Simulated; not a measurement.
The input, for the program:

```yaml
crystal:
  periodic: [false, false, false]
  atoms:
    - {symbol: B, position_ang: [0.000000, -1.358854, -0.090412]}
    - {symbol: Si, position_ang: [0.000000, 0.218790, 1.056852]}
    - {symbol: Si, position_ang: [0.000000, 0.293674, -1.113422]}
    - {symbol: H, position_ang: [0.000000, 0.295418, 2.546020]}
basis:
  gaussian: {orbitals: cc-pVDZ}
magnetization: {spin_polarized: true, initial_magnetization: 1}
hamiltonian: {xc: {name: PBE0}}
correlation: {method: bccd, electrons: valence}
output: {forces: true}
```

```sh
$ dft run in.yaml --threads 1 --pin off --events-out ev --progress --plain --max-ram 2393MiB
```

Problem. One thing in this input was set wrong on purpose, beside settings that are merely unusual. What is the gravest fault, and what does the program do?

Solution. Multiplicity of wrong parity. How the run ends: refused.
```
Error: a molecule whose nuclei and cores have a total charge of 34 cannot have a net charge of 0 together with 1 unpaired electrons
```

The BCCD/cc-pVDZ run behind this (4 atoms in its input) lasted 0.03 s of wall time on one thread of Arm Neoverse V1. The host was shared with other jobs. The program was a development build.
